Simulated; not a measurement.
System: Ti, charge 1, quartet.

Property: second ionisation energy (Ti++ (triplet) against Ti+ (quartet)), in eV. UHF or UKS for unpaired electrons; spin-orbit terms are left out. The -DK rows use spin-free X2C, correlate 3s3p of the metal (1s2s2p frozen) and give its partners the cc-pVXZ-DK valence sets. CBS(X,Y): correlation extrapolated as X^-3, Hartree-Fock from the larger set. A bracket is a step between two methods taken in the basis named. The functionals are non-relativistic, so their misses hold any scalar relativity. Double hybrids freeze cores in their MP2 part. Open-shell metal atoms are single determinants, not pure terms.

Measured: 13.58 eV (NIST values in pymatgen's periodic table), between the lowest fine-structure levels.

| level | program | second ionisation energy (eV) | error against that value |
|---|---|---|---|
| HF/cc-pwCVTZ-DK | unnamed code | 12.94 | -0.64 |
| HF/cc-pwCVQZ-DK | unnamed code | 12.94 | -0.64 |
| r2SCAN/def2-TZVPD | unnamed code | 14.18 | 0.60 |
| PBE0/def2-TZVPD | unnamed code | 14.00 | 0.42 |
| r2SCANh/def2-TZVPD | unnamed code | 14.06 | 0.48 |
| CAM-B3LYP/def2-TZVPD | unnamed code | 14.00 | 0.42 |
| wB97X-V/def2-TZVPD | unnamed code | 13.70 | 0.12 |
| wB97M-V/def2-TZVPD | unnamed code | 13.80 | 0.22 |
| B2PLYP/def2-TZVPD | unnamed code | 13.44 | -0.14 |
| MP2/cc-pwCVTZ-DK | unnamed code | 13.56 | -0.02 |
| CCSD(T)/cc-pwCVQZ-DK | unnamed code | 13.58 | 0.00 |
| CCSDT(Q)/cc-pwCVTZ-DK | unnamed code | 13.58 | 0.00 |
| CCSD(T)/CBS(cc-pwCVTZ-DK,cc-pwCVQZ-DK) + [CCSDT(Q) - CCSD(T)]/cc-pwCVTZ-DK | unnamed code | 13.59 | 0.01 |

The program is a code for electronic structure.
